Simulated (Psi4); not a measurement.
# HNO3 (peroxynitrous acid) at TPSS/6-311+G(d,p)

What is the vertical ionisation energy of HNO3 (peroxynitrous acid) at TPSS/6-311+G**? 

Program for the calculation: Psi4 1.11.

5 further runs of the same task are left out: 4 that didn't finish, 1 set aside as unsound or not needed.

### Step 1. Starting point

HNO3: 5 atoms, total charge 0, spin state singlet. SMILES: `O=NOO`. Geometry: relaxed at PBE0-D4/def2-TZVP. This is one conformer, not always the lowest.

Bond lengths: O1–N2 1.180 Å, N2–O3 1.353 Å, O3–O4 1.401 Å, O4–H5 0.984 Å. Angles: O1–N2–O3 114.6°, N2–O3–O4 114.1°, O3–O4–H5 101.0°.

### Step 2. Energy and gradient at TPSS/6-311+G(d,p)

Contents of job.dat:

```
memory 2200 mb

molecule m {
  0 1
  O
  N 1 1.180489
  O 2 1.35263 1 114.59964
  O 3 1.401006 2 114.12682 1 -0.00011
  H 4 0.984122 3 101.03517 2 -0.00671
  symmetry c1
  no_reorient
  no_com
}

set globals {
  puream true
  e_convergence 1e-09
  d_convergence 1e-08
  scf_type pk
  dft_radial_points 99
  dft_spherical_points 590
}

e, wfn = gradient("tpss/6-311+G**", return_wfn=True)
oeprop(wfn, "MAYER_INDICES", "MULLIKEN_CHARGES", "DIPOLE", title="TPSS")
```

Run with:

```console
$ psi4 -i job.dat -o job.out -n 1
```

job.out, shortened:

```text
[...]
  Running in c1 symmetry.
[...]
  Nuclear repulsion =  124.505235926011736
[...]
  Multiplicity = 1
[...]
  Nalpha       = 16
  Nbeta        = 16
[...]
    Number of basis functions: 94
[...]
   @RKS iter   1:  -280.83558085440512   -1.44902e-01   6.95945e-03 DIIS/ADIIS
[...]
   @RKS iter  12:  -280.97502769635730   -4.77485e-12   5.86204e-09 DIIS
[...]
    Orbital Energies [Eh]
    ---------------------
    Doubly Occupied:
       1A    -19.044104     2A    -18.986567     3A    -18.984861
       4A    -14.293326     5A     -1.221041     6A     -1.104974
       7A     -0.930766     8A     -0.669627     9A     -0.573822
      10A     -0.511481    11A     -0.506909    12A     -0.407397
      13A     -0.402170    14A     -0.401629    15A     -0.287171
      16A     -0.282408
[...]
  @RKS Final Energy:  -280.97502769635730
   => Energetics <=
    Nuclear Repulsion Energy =            124.5052359260117356
    One-Electron Energy =                -631.1940802699177766
    Two-Electron Energy =                 258.6673386325505248
    DFT Exchange-Correlation Energy =     -32.9535219850017569
    Empirical Dispersion Energy =           0.0000000000000000
    VV10 Nonlocal Energy =                  0.0000000000000000
    Total Energy =                       -280.9750276963573015
[...]
  -Total Gradient:
     Atom            X                  Y                   Z
    ------   -----------------  -----------------  -----------------
       1        0.000001875393    -0.002074463137     0.039197484321
       2       -0.000001865619    -0.028405125951    -0.028511035047
       3        0.000000661705     0.005450952463    -0.027419012476
       4       -0.000000139855     0.029565081555     0.007026712716
       5       -0.000000532194    -0.004528662967     0.009701958626
[...]
 Multipole Moments:
 ------------------------------------------------------------------------------------
     Multipole            Electronic (a.u.)      Nuclear  (a.u.)        Total (a.u.)
 ------------------------------------------------------------------------------------
 L = 1.  Multiply by 2.5417464519 to convert [e a0] to [Debye]
 Dipole X            :          0.0000319           -0.0001070           -0.0000751
 Dipole Y            :          0.7890350           -0.8188198           -0.0297849
 Dipole Z            :          0.5249113           -0.8861208           -0.3612094
 Magnitude           :                                                    0.3624354
[...]
  Mulliken Charges: (a.u.)
   Center  Symbol    Alpha    Beta     Spin     Total
       1     O     4.03592  4.03592  0.00000 -0.07185
       2     N     3.62115  3.62115  0.00000 -0.24229
       3     O     3.88667  3.88667  0.00000  0.22667
       4     O     4.08740  4.08740  0.00000 -0.17480
       5     H     0.36886  0.36886  0.00000  0.26227
   Total alpha = 16.00000, Total beta = 16.00000, Total charge =  0.00000
  Mayer Bond Indices:
[...]
```

Run time: 49 s. Hardware: 1 thread of Intel Xeon Platinum 8259CL at 2.50GHz (Skylake/Cascade Lake), shared host; peak memory 1.2 GiB.

### Step 3. The doublet cation

Contents of run.py:

```python
import psi4

psi4.set_memory(2200000000)
psi4.set_num_threads(1)
psi4.set_output_file('output.dat', False)

molecule = psi4.geometry("""
1 2
O      0.136350    -0.835310     0.979060
N     -0.871770    -0.628300     0.400790
O     -0.775090     0.288530    -0.589000
O      0.508600     0.826880    -0.747550
H      1.001920     0.348200    -0.043280
units angstrom
symmetry c1
no_reorient
no_com
""")

psi4.set_options({
    'reference': 'uks',
    'puream': True,
    'e_convergence': 1e-09,
    'd_convergence': 1e-08,
    'scf_type': 'pk',
    'dft_radial_points': 99,
    'dft_spherical_points': 590,
    'maxiter': 100,
})

energy_value, wavefunction = psi4.gradient("tpss/6-311+G**", molecule=molecule, return_wfn=True)
psi4.oeprop(wavefunction, "MULLIKEN_CHARGES", "DIPOLE", "MAYER_INDICES", title="TPSS")
print('gradient / Eh bohr^-1')
print(energy_value.np.round(6))
print(f'energy = {wavefunction.energy():.10f} Eh')
```

Run with:

```console
$ python run.py
```

output.dat, shortened:

```text
[...]
  Running in c1 symmetry.
[...]
  Nuclear repulsion =  124.505206358298807
[...]
  Multiplicity = 2
[...]
  Nalpha       = 16
  Nbeta        = 15
[...]
    Number of basis functions: 94
[...]
   @UKS iter   1:  -280.44349357272887    2.47184e-01   5.75301e-03 ADIIS/DIIS
[...]
   @UKS iter  24:  -280.54553084260988   -1.53477e-12   2.72330e-09 DIIS
[...]
   @S^2 Observed:                7.659134858E-01
[...]
  @UKS Final Energy:  -280.54553084260988
   => Energetics <=
    Nuclear Repulsion Energy =            124.5052063582988069
    One-Electron Energy =                -620.8193289422445105
    Two-Electron Energy =                 248.3187929235750744
    DFT Exchange-Correlation Energy =     -32.5502011822392134
    Empirical Dispersion Energy =           0.0000000000000000
    VV10 Nonlocal Energy =                  0.0000000000000000
    Total Energy =                       -280.5455308426098782
[...]
  -Total Gradient:
     Atom            X                  Y                   Z
    ------   -----------------  -----------------  -----------------
       1        0.016980262748     0.002245600031    -0.008104153985
       2       -0.009518814449     0.052739291278    -0.036810369893
       3       -0.002061387043    -0.054102361539     0.032983407786
       4        0.015447283909    -0.002712809193     0.028373760985
       5       -0.020849118338     0.001823477461    -0.016435865784
[...]
 Multipole Moments:
 ------------------------------------------------------------------------------------
     Multipole            Electronic (a.u.)      Nuclear  (a.u.)        Total (a.u.)
 ------------------------------------------------------------------------------------
 L = 1.  Multiply by 2.5417464519 to convert [e a0] to [Debye]
 Dipole X            :         11.7443589          -11.6059231            0.1384358
 Dipole Y            :          3.3860635           -3.4187035           -0.0326401
 Dipole Z            :          0.3149398           -0.1845696            0.1303703
 Magnitude           :                                                    0.1929411
[...]
```

On the terminal:

```text
gradient / Eh bohr^-1
[[ 0.01698   0.002246 -0.008104]
 [-0.009519  0.052739 -0.03681 ]
 [-0.002061 -0.054102  0.032983]
 [ 0.015447 -0.002713  0.028374]
 [-0.020849  0.001823 -0.016436]]
energy = -280.5455308426 Eh
```

It took 2.1 min on 1 thread of Intel Xeon Platinum 8259CL at 2.50GHz (Skylake/Cascade Lake), shared host; peak memory 1.2 GiB.

### Step 4. What came out

Level: TPSS/6-311+G**.

| quantity | value |
| --- | --- |
| singlet HNO3: total energy | -280.97503 Eh |
| singlet HNO3: dipole moment | 0.92 D |
| singlet HNO3: HOMO energy | -7.68 eV |
| singlet HNO3: LUMO energy | -3.73 eV |
| singlet HNO3: HOMO–LUMO gap | 3.96 eV |
| singlet HNO3: largest force on an atom | 2.070 eV/Å |
| doublet cation: total energy | -280.54553 Eh |
| doublet cation: HOMO energy (highest over α and β) | -16.00 eV |
| doublet cation: LUMO energy (lowest over α and β) | -15.71 eV |
| doublet cation: ⟨S²⟩ | 0.766 |
| doublet cation: largest force on an atom | 3.343 eV/Å |
| vertical ionisation energy (to the doublet cation) | 11.687 eV |

**Reading.** Removing an electron at fixed nuclei costs 11.69 eV (1128 kJ/mol). The largest force (singlet HNO3) is 2.07 eV/Å: the shape isn't a stationary point for this species at this level. The negative HOMO energy of the first species, 7.68 eV, lies 4.00 eV below that difference. Mulliken charges (singlet HNO3) run from -0.24 on N2 to +0.26 on H5; in a basis this large or diffuse they mean little.
